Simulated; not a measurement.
**Nudged elastic band run: CH$_{6}$BCl**

Input:

```yaml
crystal:
  periodic: [false, false, false]
  atoms:
    - { symbol: B, position_ang: [-0.220302, 0.548507, 0.211317] }
    - { symbol: Cl, position_ang: [-0.269004, 0.449087, 1.975073] }
    - { symbol: H, position_ang: [0.850468, 0.869694, -0.266835] }
    - { symbol: C, position_ang: [-1.473038, 0.239157, -0.661552] }
    - { symbol: H, position_ang: [-2.38599, -0.032316, -0.098665] }
    - { symbol: H, position_ang: [-1.689875, 1.116249, -1.312867] }
    - { symbol: H, position_ang: [-1.223593, -0.58199, -1.371324] }
    - { symbol: H, position_ang: [0.587231, -2.890201, 0.324493] }
    - { symbol: H, position_ang: [0.467305, -2.388786, 0.89596] }
basis:
  gaussian: { orbitals: def2-SVP }
hamiltonian:
  xc: pbe
  dispersion: d4
neb:
  order_check: false
  images: 5
  f_tol: 0.03
  max_iterations: 60
  final_atoms:
    - { symbol: B, position_ang: [0.01536134, -0.41702849, -0.30889894] }
    - { symbol: Cl, position_ang: [-0.06066554, -0.14180623, 2.42244277] }
    - { symbol: H, position_ang: [0.99612524, 0.2875854, -0.45179128] }
    - { symbol: C, position_ang: [-1.41302689, 0.01807738, -0.75850344] }
    - { symbol: H, position_ang: [-2.24746027, -0.56558474, -0.3242598] }
    - { symbol: H, position_ang: [-1.61007646, 1.10322869, -0.65004845] }
    - { symbol: H, position_ang: [-1.42397362, -0.18450468, -1.8588498] }
    - { symbol: H, position_ang: [0.23229654, -1.59466938, -0.00932655] }
    - { symbol: H, position_ang: [0.15462166, -1.17589695, 1.6348355] }
  initial_path:
    images:
      - { positions_ang: [[-0.220302, 0.548507, 0.211317], [-0.269004, 0.449087, 1.975073], [0.850468, 0.869694, -0.266835], [-1.473038, 0.239157, -0.661552], [-2.38599, -0.032316, -0.098665], [-1.689875, 1.116249, -1.312867], [-1.223593, -0.58199, -1.371324], [0.587231, -2.890201, 0.324493], [0.467305, -2.388786, 0.89596]] }
      - { positions_ang: [[-0.14532484, 0.3621733, 0.1434671], [-0.16770097, 0.25493096, 2.05476212], [0.90923675, 0.58263622, -0.3782825], [-1.44591053, 0.17707419, -0.69798693], [-2.24467264, -0.31526425, -0.26093587], [-1.78620078, 1.05164375, -1.01140064], [-1.2171282, -0.33416087, -1.53404045], [0.4091407, -2.40938419, 0.34887079], [0.33176252, -2.04024811, 1.03114638]] }
      - { positions_ang: [[-0.07034769, 0.1758396, 0.0756172], [-0.06639794, 0.06077491, 2.13445125], [0.96800549, 0.29557844, -0.48973], [-1.41878306, 0.11499138, -0.73442187], [-2.10335527, -0.5982125, -0.42320674], [-1.88252656, 0.9870385, -0.70993428], [-1.2106634, -0.08633174, -1.69675689], [0.23105039, -1.92856737, 0.37324858], [0.19622003, -1.69171022, 1.16633276]] }
      - { positions_ang: [[0.00462947, -0.0104941, 0.00776729], [0.03490509, -0.13338113, 2.21414037], [1.02677424, 0.00852066, -0.6011775], [-1.39165559, 0.05290857, -0.7708568], [-1.96203791, -0.88116075, -0.58547761], [-1.97885234, 0.92243325, -0.40846793], [-1.2041986, 0.16149739, -1.85947334], [0.05296009, -1.44775056, 0.39762637], [0.06067755, -1.34317234, 1.30151913]] }
      - { positions_ang: [[0.00820676, -0.14600556, -0.09778812], [0.00304821, -0.1361895, 2.28357451], [1.01655791, 0.10154224, -0.55138209], [-1.39877936, 0.04129817, -0.76673902], [-2.0571787, -0.77596875, -0.498405], [-1.85592705, 0.9826984, -0.48899477], [-1.27745694, 0.04616337, -1.85926549], [0.11273891, -1.4967235, 0.2619754], [0.09199225, -1.28741387, 1.41262459]] }
      - { positions_ang: [[0.01178405, -0.28151702, -0.20334353], [-0.02880866, -0.13899786, 2.35300864], [1.00634157, 0.19456382, -0.50158669], [-1.40590312, 0.02968778, -0.76262123], [-2.15231948, -0.67077675, -0.4113324], [-1.73300175, 1.04296355, -0.56952161], [-1.35071528, -0.06917066, -1.85905765], [0.17251772, -1.54569644, 0.12632442], [0.12330696, -1.23165541, 1.52373005]] }
      - { positions_ang: [[0.01536134, -0.41702849, -0.30889894], [-0.06066554, -0.14180623, 2.42244277], [0.99612524, 0.2875854, -0.45179128], [-1.41302689, 0.01807738, -0.75850344], [-2.24746027, -0.56558474, -0.3242598], [-1.61007646, 1.10322869, -0.65004845], [-1.42397362, -0.18450468, -1.8588498], [0.23229654, -1.59466938, -0.00932655], [0.15462166, -1.17589695, 1.6348355]] }
```

Launched with:

```bash
$ dft run input.yaml --threads 1 --pin off --max-ram 2048MiB --backend cpu --events-out ev --progress --plain --runs-dir out
```

Output, in part (warnings, iteration lines, the closing report on the highest movable image, with atoms numbered from 0):

```
NEB end point (image 0): max|allowed force component| = 2.649e-2 eV/Å (the criterion of neb.relax_end_points is 1.000e-2)
NEB end point (image 6): max|allowed force component| = 1.858e-2 eV/Å (the criterion of neb.relax_end_points is 1.000e-2)
NEB iter   1: max|band force component| = 5.017e0 eV/Å  barrier→ = 2.1746 eV  barrier← = 1.3136 eV  Δτ_max = 0.2000 Å  (178 SCF iters)
NEB iter   2: max|band force component| = 1.792e0 eV/Å  barrier→ = 1.4867 eV  barrier← = 0.6258 eV  Δτ_max = 0.2000 Å  (146 SCF iters)
NEB iter   3: max|band force component| = 1.929e0 eV/Å  barrier→ = 1.1652 eV  barrier← = 0.3042 eV  Δτ_max = 0.2000 Å  (143 SCF iters)
NEB iter   4: max|band force component| = 1.960e0 eV/Å  barrier→ = 1.1392 eV  barrier← = 0.2782 eV  Δτ_max = 0.1000 Å  (145 SCF iters)
NEB iter   5: max|band force component| = 1.622e0 eV/Å  barrier→ = 0.9653 eV  barrier← = 0.1044 eV  Δτ_max = 0.1008 Å  (137 SCF iters)
NEB iter   6: max|band force component| = 1.093e0 eV/Å  barrier→ = 0.9409 eV  barrier← = 0.0799 eV  Δτ_max = 0.1007 Å  (138 SCF iters)
NEB iter   7: max|band force component| = 5.644e-1 eV/Å  barrier→ = 0.9327 eV  barrier← = 0.0717 eV  Δτ_max = 0.0603 Å  (136 SCF iters)
NEB iter   8: max|band force component| = 3.738e-1 eV/Å  barrier→ = 0.9264 eV  barrier← = 0.0654 eV  CI = image 5  Δτ_max = 0.0614 Å  (137 SCF iters)
NEB iter   9: max|band force component| = 1.934e-1 eV/Å  barrier→ = 0.9234 eV  barrier← = 0.0625 eV  CI = image 5  Δτ_max = 0.1002 Å  (138 SCF iters)
NEB iter  10: max|band force component| = 1.204e0 eV/Å  barrier→ = 0.9227 eV  barrier← = 0.0617 eV  CI = image 5  Δτ_max = 0.0500 Å  (140 SCF iters)
NEB iter  11: max|band force component| = 1.880e-1 eV/Å  barrier→ = 0.9225 eV  barrier← = 0.0615 eV  CI = image 5  Δτ_max = 0.1002 Å  (139 SCF iters)
NEB iter  12: max|band force component| = 4.731e-1 eV/Å  barrier→ = 0.9224 eV  barrier← = 0.0615 eV  CI = image 5  Δτ_max = 0.0502 Å  (132 SCF iters)
NEB iter  13: max|band force component| = 6.168e-2 eV/Å  barrier→ = 0.9224 eV  barrier← = 0.0615 eV  CI = image 5  Δτ_max = 0.0316 Å  (124 SCF iters)
NEB iter  14: max|band force component| = 1.245e-2 eV/Å  barrier→ = 0.9224 eV  barrier← = 0.0615 eV  CI = image 5  Δτ_max = 0.0000 Å  (252 SCF iters)
Total energy: -14319.80671084 eV, -526.2431903099 hartree
Atom 0 at     0.009130    -0.325827    -0.083930 Å, force    -0.000885     0.000016     0.000330 eV/Å
Atom 1 at    -0.136198    -0.132774     2.160195 Å, force    -0.000351     0.001086     0.000852 eV/Å
Atom 2 at     1.032550     0.284356    -0.304345 Å, force     0.000394    -0.000021     0.000148 eV/Å
Atom 3 at    -1.399698     0.003575    -0.693398 Å, force     0.001078     0.000175    -0.000783 eV/Å
Atom 4 at    -2.234073    -0.584474    -0.263578 Å, force     0.000022    -0.000627     0.000500 eV/Å
Atom 5 at    -1.643147     1.082085    -0.608097 Å, force    -0.000321     0.000377    -0.000216 eV/Å
Atom 6 at    -1.357512    -0.227366    -1.782155 Å, force    -0.000376     0.000339     0.000246 eV/Å
Atom 7 at     0.255633    -1.573270     0.066964 Å, force    -0.000113    -0.000396     0.000354 eV/Å
Atom 8 at     0.116519    -1.196904     1.203943 Å, force     0.000551    -0.000949    -0.001432 eV/Å
Dipole moment:    -0.071887    -0.170729    -0.092649 e Å
```

It converged. A vibrational analysis at the climbing image gives one clearly imaginary mode, 332i cm⁻¹: a first-order saddle point. The orbitals stay closed-shell, which can raise the energy where a bond breaks towards radicals; this wasn't checked here.

Final band (atoms are numbered from 1 in the order of the input):

```json
{"image": "0", "path coordinate (Å)": "0.00", "energy (eV)": "0.00", "B1–Cl2 (Å)": "1.77", "H8–H9 (Å)": "0.77", "B1–H8 (Å)": "3.53"}
{"image": "1", "path coordinate (Å)": "0.60", "energy (eV)": "0.01", "B1–Cl2 (Å)": "1.77", "H8–H9 (Å)": "0.77", "B1–H8 (Å)": "3.10"}
{"image": "2", "path coordinate (Å)": "1.20", "energy (eV)": "0.04", "B1–Cl2 (Å)": "1.77", "H8–H9 (Å)": "0.77", "B1–H8 (Å)": "2.62"}
{"image": "3", "path coordinate (Å)": "1.80", "energy (eV)": "0.18", "B1–Cl2 (Å)": "1.79", "H8–H9 (Å)": "0.77", "B1–H8 (Å)": "2.07"}
{"image": "4", "path coordinate (Å)": "2.41", "energy (eV)": "0.50", "B1–Cl2 (Å)": "1.90", "H8–H9 (Å)": "0.84", "B1–H8 (Å)": "1.52"}
{"image": "5", "path coordinate (Å)": "3.01", "energy (eV)": "0.92", "B1–Cl2 (Å)": "2.26", "H8–H9 (Å)": "1.21", "B1–H8 (Å)": "1.28"}
{"image": "6", "path coordinate (Å)": "3.61", "energy (eV)": "0.86", "B1–Cl2 (Å)": "2.75", "H8–H9 (Å)": "1.70", "B1–H8 (Å)": "1.23"}
```

Run time: 67 s on 1 thread of Intel(R) Xeon(R) 6975P-C (Granite Rapids), on a shared host, peak memory 0.16 GiB.
